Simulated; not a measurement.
The gradient vanishes at this geometry of [CH3]+.

```xyz
4

C      0.0000     0.0000     0.0000
H      1.0929    -0.2074     0.0186
H     -0.7265    -0.8425     0.0166
H     -0.3664     1.0499    -0.0352
```
Charge +1, spin multiplicity 1.

### Question
A frequency calculation with PBE/cc-pVDZ, unrestricted follows. What does it show?

### Answer
Minimum. Modes (cm⁻¹): 1330, 1330, 1366, 2946, 3160, 3160. No other multiplicity that converged ends lower. At this point <S²> = 0.00.
